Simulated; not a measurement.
Input (B2PLYP/def2-TZVPD):

Input:
```yaml
crystal:
  periodic: [false, false, false]
  atoms:
    - {symbol: P, position_ang: [0.00516854, -0.00153424, 0.11648047]}
    - {symbol: H, position_ang: [-0.05009241, 1.03292111, -0.85964720]}
    - {symbol: H, position_ang: [-0.02743573, -1.00990756, -0.88755990]}
basis:
  gaussian:
    orbitals: def2-TZVPD
hamiltonian:
  xc: {name: B2PLYP}
total_charge: -1
magnetization: {spin_polarized: false}
correlation: {electrons: outside_noble_gas}
```

Output:

```
Functional definition: B2PLYP
integrals: 0.01 GiB planned
415 factors; integrals over basis functions are off by at most 5.4e-4 eV
mean field: 0.12 GiB planned
mean field evaluation 1: about -9315.9319 eV, gradient 7.3e0 eV
mean field evaluation 2: about -9315.9332 eV, gradient 7.3e0 eV
mean field evaluation 4: about -9316.1212 eV, gradient 7.0e-1 eV
mean field evaluation 8: about -9316.1233 eV, gradient 4.6e-3 eV
mean field evaluation 16: about -9316.1233 eV, gradient 4.2e-6 eV
mean field -9316.12325111 eV, -342.3612147830 hartree, gradient 4.2e-6 eV, S^2 0.000000; 0 other end points of the search recorded, 0 dependent functions left out
5 core orbitals not correlated
reference -9316.12337344 eV, -342.3612192787 hartree; 4, 4 occupied and 52, 52 virtual orbitals, 415 factors
second order -5.75334548 eV of doubles, -0.00000000 eV of singles
Total energy: -9317.67677672 eV, -342.4183057963 hartree
```
